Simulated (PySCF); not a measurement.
# C3H4O (SMILES [CH2]C([CH2])=O): levels of theory compared

Aim: a comparison of 6 runs (UHF/STO-3G, UHF/3-21G, UHF/6-31G, UHF/6-31G*, UHF/6-31G**, UHF/6-311G**) of C3H4O. 

Program for the calculation: PySCF 2.14.0.

**1. The system as given**

C3H4O has 8 atoms, charge 0, and is taken as a triplet. SMILES: `[CH2]C([CH2])=O`. The coordinates come from a GFN2-xTB relaxation.

Bond lengths: C1–C2 1.432 Å, C2–C3 1.432 Å, C2–O4 1.252 Å, C1–H5 1.074 Å, C1–H6 1.074 Å, C3–H7 1.074 Å, C3–H8 1.074 Å. Angles: C1–C2–C3 118.9°, C1–C2–O4 120.6°, C3–C2–O4 120.5°, C2–C1–H5 121.6°, C2–C1–H6 119.1°, C2–C3–H7 121.7°, C2–C3–H8 119.1°, H5–C1–H6 119.3°, H7–C3–H8 119.3°.

**2. The polarisability at UHF/STO-3G (run 1)**

input.py

```python
import numpy
from pyscf import gto
from pyscf.prop.polarizability import uhf

mol = gto.M(
    atom='''
C     -0.229923     2.346000     0.175631
C     -0.346689    -0.128879    -0.914627
C      0.500040    -2.244050     0.547095
O     -1.172499    -0.438360    -3.109714
H      0.403627     2.639380     2.081080
H     -0.816513     3.941288    -0.933411
H      1.282538    -2.010007     2.405395
H      0.379419    -4.105373    -0.251466
''',
    verbose=4,
    charge=0,
    unit='bohr',
    spin=2,
    basis='sto-3g',
    max_memory=1860,
)

mf = mol.UHF()
mf.conv_tol = 1e-10
mf.kernel()
if not mf.converged:
    mf = mf.newton().run(mf.mo_coeff, mf.mo_occ)

e_tot = mf.e_tot
print('E = %.10f Eh' % e_tot)
pol = uhf.Polarizability(mf)
alpha = pol.polarizability()
print('isotropic polarizability %.4f bohr^3' % (numpy.trace(alpha) / 3))
alpha_w = pol.polarizability_with_freq(freq=0.0774)
beta = pol.hyper_polarizability()
```

Started as:

```console
$ OMP_NUM_THREADS=1 python input.py
```

The program printed:

```text
PySCF version 2.14.0

[... 43 lines left out ...]
WARN: HOMO -0.0241057348326452 >= LUMO -0.168168434349487
[... 70 lines left out ...]
converged SCF energy = -188.305758464697  <S^2> = 2.2860649  2S+1 = 3.1850054
[... 3 lines left out ...]
isotropic polarizability 14.1933 bohr^3
```

It took 1.2 s on 1 thread of Arm Neoverse V1, shared host; peak memory 0.12 GiB.

**3. The response to a field at UHF/3-21G (run 2)**

run.py

```python
import numpy
from pyscf import gto
from pyscf.prop.polarizability import uhf

mol = gto.M(
    atom=[
    ('C', (-0.121670, 1.241450, 0.092940)),
    ('C', (-0.183460, -0.068200, -0.484000)),
    ('C', (0.264610, -1.187500, 0.289510)),
    ('O', (-0.620460, -0.231970, -1.645590)),
    ('H', (0.213590, 1.396700, 1.101260)),
    ('H', (-0.432080, 2.085640, -0.493940)),
    ('H', (0.678690, -1.063650, 1.272880)),
    ('H', (0.200780, -2.172470, -0.133070)),
],
    verbose=4,
    basis='3-21g',
    spin=2,
    charge=0,
    max_memory=1860,
)

hf = mol.UHF()
hf.conv_tol = 1e-10
hf.kernel()
if not hf.converged:
    hf = hf.newton().run(hf.mo_coeff, hf.mo_occ)

etot = hf.e_tot
print('Final energy', etot)
pol = uhf.Polarizability(hf)
alpha = pol.polarizability()
print('isotropic polarizability %.4f bohr^3' % (numpy.trace(alpha) / 3))
alpha_w = pol.polarizability_with_freq(freq=0.0774)
beta = pol.hyper_polarizability()
```

Started as:

```console
$ OMP_NUM_THREADS=1 python run.py
```

The program printed:

```text
PySCF version 2.14.0

[... 43 lines left out ...]
WARN: HOMO -0.104564678360445 >= LUMO -0.235856043890872
[... 62 lines left out ...]
converged SCF energy = -189.668969252571  <S^2> = 2.2055214  2S+1 = 3.1340207
Final energy -189.66896925257134
[... 2 lines left out ...]
isotropic polarizability 24.7034 bohr^3
```

Wall time 1.8 s (1 thread of Arm Neoverse V1, shared host); peak memory 0.12 GiB.

Run 3 isn't shown in full; the table further down has it.

**4. The response to a field at UHF/6-31G(d) (spherical functions) (run 4)**

run.py

```python
import numpy
from pyscf import gto, scf
from pyscf.prop.polarizability import uhf

mol = gto.M(
    atom='''
C     -0.229923     2.346000     0.175631
C     -0.346689    -0.128879    -0.914627
C      0.500040    -2.244050     0.547095
O     -1.172499    -0.438360    -3.109714
H      0.403627     2.639380     2.081080
H     -0.816513     3.941288    -0.933411
H      1.282538    -2.010007     2.405395
H      0.379419    -4.105373    -0.251466
''',
    verbose=3,
    basis='6-31g*',
    unit='bohr',
    spin=2,
    max_memory=1860,
    charge=0,
)

mf = scf.UHF(mol)
mf.conv_tol = 1e-10
mf.kernel()
if not mf.converged:
    mf = mf.newton().run(mf.mo_coeff, mf.mo_occ)

e_final = mf.e_tot
print('E(%s) = %.9f' % ('HF', e_final))
pol = uhf.Polarizability(mf)
alpha = pol.polarizability()
print('isotropic polarizability %.4f bohr^3' % (numpy.trace(alpha) / 3))
alpha_w = pol.polarizability_with_freq(freq=0.0774)
beta = pol.hyper_polarizability()
```

Started as:

```console
$ OMP_NUM_THREADS=1 python run.py
```

The program printed:

```text
WARN: HOMO -0.10600795898242 >= LUMO -0.238700379111971

converged SCF energy = -190.730167433477  <S^2> = 2.1902838  2S+1 = 3.1242816
E(HF) = -190.730167433
isotropic polarizability 28.2596 bohr^3
```

Run time: 4.5 s. Hardware: 1 thread of Arm Neoverse V1, shared host; peak memory 0.13 GiB.

Run 5 isn't shown in full; the table further down has it.

**5. The response to a field at UHF/6-311G(d,p) (run 6)**

input.py

```python
import numpy
from pyscf import gto, scf
from pyscf.prop.polarizability import uhf

mol = gto.M(
    atom='''
C       -0.121670       1.241450       0.092940
C       -0.183460      -0.068200      -0.484000
C        0.264610      -1.187500       0.289510
O       -0.620460      -0.231970      -1.645590
H        0.213590       1.396700       1.101260
H       -0.432080       2.085640      -0.493940
H        0.678690      -1.063650       1.272880
H        0.200780      -2.172470      -0.133070
''',
    basis='6-311g**',
    max_memory=1860,
    spin=2,
    verbose=3,
)

mf = scf.UHF(mol)
mf.conv_tol = 1e-10
mf.kernel()
if not mf.converged:
    mf = mf.newton().run(mf.mo_coeff, mf.mo_occ)

e_final = mf.e_tot
print('Final energy', e_final)
pol = uhf.Polarizability(mf)
alpha = pol.polarizability()
print('isotropic polarizability %.4f bohr^3' % (numpy.trace(alpha) / 3))
alpha_w = pol.polarizability_with_freq(freq=0.0774)
beta = pol.hyper_polarizability()
```

Started as:

```console
$ OMP_NUM_THREADS=1 python input.py
```

The program printed:

```text
WARN: HOMO -0.109824863589701 >= LUMO -0.240397337326669

converged SCF energy = -190.779135833027  <S^2> = 2.1909385  2S+1 = 3.1247006
Final energy -190.77913583302671
isotropic polarizability 30.8197 bohr^3
```

Wall time 18 s (1 thread of Arm Neoverse V1, shared host); peak memory 0.2 GiB.

**6. All runs side by side**

```csv
run,level,energy (Eh),dipole moment (D),HOMO energy (eV),LUMO energy (eV),wall time
1,UHF/STO-3G,-188.305758,1.48,-9.10,7.54,1.2 s
2,UHF/3-21G,-189.668969,2.36,-10.23,2.73,1.8 s
3,UHF/6-31G,-190.657222,2.68,-10.25,2.30,1.9 s
4,UHF/6-31G* (spherical functions),-190.730167,2.46,-10.16,2.29,4.5 s
5,UHF/6-31G** (spherical functions),-190.737564,2.46,-10.16,2.29,7.8 s
6,UHF/6-311G**,-190.779136,2.46,-10.20,2.03,18 s
```

**7. What came out**

| quantity | value |
| --- | --- |
| run 6: total energy | -190.77914 Eh |
| run 6: dipole moment | 2.46 D |
| run 6: HOMO energy (highest over α and β) | -10.20 eV |
| run 6: LUMO energy (lowest over α and β) | 2.03 eV |
| run 6: ⟨S²⟩ | 2.191 |
| run 6: mean static polarisability | 30.8 bohr³ |
| run 6: mean polarisability at ω = 0.0774 Eh | 31.7 bohr³ |

The dipole moment (its size) runs from 1.48 D (UHF/STO-3G) to 2.68 D (UHF/6-31G). In run 1 the basis is minimal, so the values are rough. Spin contamination of the reference: run 1 ⟨S²⟩ = 2.29, run 3 ⟨S²⟩ = 2.21, run 2 ⟨S²⟩ = 2.21, run 6 ⟨S²⟩ = 2.19, run 4 ⟨S²⟩ = 2.19, run 5 ⟨S²⟩ = 2.19. All runs together took 36 s, the longest 18 s.
